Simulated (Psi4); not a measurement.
# C2H4F2 (SMILES FCCF): B3LYP/6-31G(d) (spherical functions)

What is the vertical electron affinity of C2H4F2 at B3LYP/6-31G* (spherical functions)? 

Program for the calculation: Psi4 1.11.

1 further run of the same task is left out (set aside as unsound or not needed).

### Step 1. The molecule

The species is C2H4F2 (8 atoms), meant as a singlet with charge 0. SMILES: `FCCF`. The coordinates come from a PBE0-D4/def2-TZVP relaxation. This is one conformer, not always the lowest.

Bond lengths: F1–C2 1.378 Å, C2–C3 1.498 Å, C3–F4 1.378 Å, C2–H5 1.094 Å, C2–H6 1.095 Å, C3–H7 1.095 Å, C3–H8 1.094 Å. Some angles: F1–C2–C3 110.9°, C2–C3–F4 110.9°, F1–C2–H5 108.2°, F1–C2–H6 108.3°, C3–C2–H5 110.5°, C3–C2–H6 109.4°, C2–C3–H7 109.4°, C2–C3–H8 110.5°, F4–C3–H7 108.3°, F4–C3–H8 108.2°.

### Step 2. The energy at B3LYP/6-31G(d) (spherical functions)

job.json reads:

```json
{
  "schema_name": "qcschema_input",
  "schema_version": 1,
  "molecule": {
    "schema_name": "qcschema_molecule",
    "schema_version": 2,
    "symbols": ["F", "C", "C", "F", "H", "H", "H", "H"],
    "geometry": [-2.48001987, 1.46561489, 1.65163953, -0.2187358, 1.35315729, 0.36509509, 0.41177132, -1.31540056, -0.33519962, -1.16809641, -2.17938335, -2.21636529, -0.3801751, 2.5281512, -1.32815621, 1.26658894, 2.11263822, 1.59088484, 2.36007896, -1.40306496, -1.029485, 0.20860687, -2.56173163, 1.30160556],
    "molecular_charge": 0,
    "molecular_multiplicity": 1,
    "fix_symmetry": "c1"
  },
  "driver": "energy",
  "model": {
    "method": "b3lyp",
    "basis": "6-31G*"
  },
  "keywords": {
    "puream": true,
    "e_convergence": 1e-09,
    "d_convergence": 1e-08,
    "scf_type": "pk",
    "dft_radial_points": 99,
    "dft_spherical_points": 590,
    "scf_properties": ["QUADRUPOLE", "DIPOLE", "WIBERG_LOWDIN_INDICES"]
  }
}
```

Run with:

```sh
$ psi4 --qcschema job.json -n 1 --memory 1600MB
```

stdout, cut to the lines that bear on the results:

```text
[...]
  Running in c1 symmetry.
[...]
  Nuclear repulsion =  128.134632075241342
[...]
  Multiplicity = 1
[...]
  Nalpha       = 17
  Nbeta        = 17
[...]
    Number of basis functions: 64
[...]
   @RKS iter   1:  -278.16981446821285   -3.59866e-01   7.37892e-03 ADIIS/DIIS
[...]
   @RKS iter   9:  -278.27449048945641   -3.92220e-12   5.57595e-09 DIIS
[...]
    Orbital Energies [Eh]
    ---------------------
    Doubly Occupied:
       1A    -24.670028     2A    -24.670004     3A    -10.259751
       4A    -10.259563     5A     -1.192018     6A     -1.180673
       7A     -0.771397     8A     -0.637224     9A     -0.519666
      10A     -0.518335    11A     -0.489293    12A     -0.459468
      13A     -0.454648    14A     -0.385457    15A     -0.341556
      16A     -0.341147    17A     -0.322456
[...]
  @RKS Final Energy:  -278.27449048945641
   => Energetics <=
    Nuclear Repulsion Energy =            128.1346320752413419
    One-Electron Energy =                -638.5277880619614734
    Two-Electron Energy =                 259.0743446868377760
    DFT Exchange-Correlation Energy =     -26.9556791895740702
    Empirical Dispersion Energy =           0.0000000000000000
    VV10 Nonlocal Energy =                  0.0000000000000000
    Total Energy =                       -278.2744904894564115
[...]
 Multipole Moments:
 ------------------------------------------------------------------------------------
     Multipole            Electronic (a.u.)      Nuclear  (a.u.)        Total (a.u.)
 ------------------------------------------------------------------------------------
 L = 1.  Multiply by 2.5417464519 to convert [e a0] to [Debye]
 Dipole X            :         -3.5752557            4.4835203            0.9082646
 Dipole Y            :         -0.6995126            0.8772153            0.1777026
 Dipole Z            :         -0.5534423            0.6940443            0.1406021
 Magnitude           :                                                    0.9361046
 L = 2.  Multiply by 1.3450342976 to convert [e a0^2] to [Debye ang]
 Quadrupole XX       :        -69.6608944           53.4702820          -16.1906124
 Quadrupole XY       :         21.8443527          -21.4250492            0.4193035
[...]
```

The result, in JSON:

```text
{
 "driver": "energy",
 "model": {
  "method": "b3lyp",
  "basis": "6-31G*"
 },
 "success": true,
 "return_result": -278.2744904894564,
 "properties": {
  "calcinfo_nbasis": 64,
  "calcinfo_nmo": 64,
  "calcinfo_nalpha": 17,
  "calcinfo_nbeta": 17,
  "calcinfo_natom": 8,
  "nuclear_repulsion_energy": 128.13463207524134,
  "return_energy": -278.2744904894564,
  "scf_one_electron_energy": -638.5277880619615,
  "scf_two_electron_energy": 259.0743446868378,
  "scf_xc_energy": -26.95567918957407,
  "scf_dipole_moment": [0.9082646241663834, 0.17770262350471722, 0.1406020712224595],
  "scf_total_energy": -278.2744904894564,
  "scf_iterations": 9
 }
}
```

Wall time 11 s (1 thread of AMD EPYC 7R43 (Zen 3), shared host); peak memory 1 GiB.

### Step 3. The doublet anion: energy and forces at UB3LYP/6-31G(d) (spherical functions)

input.in reads:

```
memory 1600 mb

molecule geom {
  -1 2
  F     -1.312370     0.775570     0.874010
  C     -0.115750     0.716060     0.193200
  C      0.217900    -0.696080    -0.177380
  F     -0.618130    -1.153280    -1.172850
  H     -0.201180     1.337840    -0.702830
  H      0.670250     1.117960     0.841860
  H      1.248900    -0.742470    -0.544780
  H      0.110390    -1.355610     0.688780
  symmetry c1
}

set basis 6-31G*
set reference uks
set puream true
set e_convergence 1e-09
set d_convergence 1e-08
set scf_type pk
set dft_radial_points 99
set dft_spherical_points 590
set maxiter 100

E = gradient('b3lyp')
print_variables()
```

Run with:

```sh
$ psi4 -i input.in -o input.out -n 1
```

input.out, cut to the lines that bear on the results:

```text
[...]
  Running in c1 symmetry.
[...]
  Nuclear repulsion =  128.134632060919017
[...]
  Multiplicity = 2
[...]
  Nalpha       = 18
  Nbeta        = 17
[...]
    Number of basis functions: 64
[...]
   @UKS iter   1:  -277.80734954528515    2.59919e-03   1.13989e-02 ADIIS/DIIS
[...]
   @UKS iter  15:  -278.09637219021789   -2.44427e-12   7.67684e-09 DIIS
[...]
   @S^2 Observed:                7.513708819E-01
[...]
  @UKS Final Energy:  -278.09637219021789
   => Energetics <=
    Nuclear Repulsion Energy =            128.1346320609190172
    One-Electron Energy =                -646.2526515819923816
    Two-Electron Energy =                 267.2078031739754351
    DFT Exchange-Correlation Energy =     -27.1861558431199519
    Empirical Dispersion Energy =           0.0000000000000000
    VV10 Nonlocal Energy =                  0.0000000000000000
    Total Energy =                       -278.0963721902178918
[...]
 Multipole Moments:
 ------------------------------------------------------------------------------------
     Multipole            Electronic (a.u.)      Nuclear  (a.u.)        Total (a.u.)
 ------------------------------------------------------------------------------------
 L = 1.  Multiply by 2.5417464519 to convert [e a0] to [Debye]
 Dipole X            :         -5.5166392            4.4835203           -1.0331190
 Dipole Y            :         -1.0793610            0.8772153           -0.2021457
 Dipole Z            :         -0.8539382            0.6940443           -0.1598939
 Magnitude           :                                                    1.0647834
[...]
  -Total Gradient:
     Atom            X                  Y                   Z
    ------   -----------------  -----------------  -----------------
       1        0.026981491524    -0.015558180237    -0.019384987523
       2        0.007652708486     0.043353878176     0.031575238107
       3        0.031923801687    -0.035610677520    -0.025446904602
       4        0.012439095573     0.023270285839     0.025485850554
       5       -0.002157807637    -0.004053633721     0.009349130699
       6       -0.032274349375    -0.014797921195    -0.034268451287
       7       -0.043929928395    -0.000111623980     0.022471176284
       8       -0.000672622320     0.003500514235    -0.009786876059
[...]
```

It took 30 s on 1 thread of AMD EPYC 7R43 (Zen 3), shared host; peak memory 1 GiB.

### Step 4. Summary of results

Level: B3LYP/6-31G* (spherical functions).

| quantity | value |
| --- | --- |
| singlet C2H4F2: total energy | -278.27449 Eh |
| singlet C2H4F2: dipole moment | 2.38 D |
| singlet C2H4F2: HOMO energy | -8.77 eV |
| singlet C2H4F2: LUMO energy | 2.60 eV |
| singlet C2H4F2: HOMO–LUMO gap | 11.38 eV |
| doublet anion: total energy | -278.09637 Eh |
| doublet anion: HOMO energy (highest over α and β) | 7.09 eV |
| doublet anion: LUMO energy (lowest over α and β) | 8.80 eV |
| doublet anion: ⟨S²⟩ | 0.751 |
| doublet anion: largest force on an atom | 2.786 eV/Å |
| vertical electron affinity (to the doublet anion) | -4.847 eV |

What this shows: The anion lies 4.85 eV (112 kcal/mol) above the neutral: the electron isn't bound at this level, and such a value depends on the basis. Without diffuse functions anions come out too high. The HOMO (doublet anion) lies at positive energy, 7.09 eV; only total energies tell whether the electron is bound.
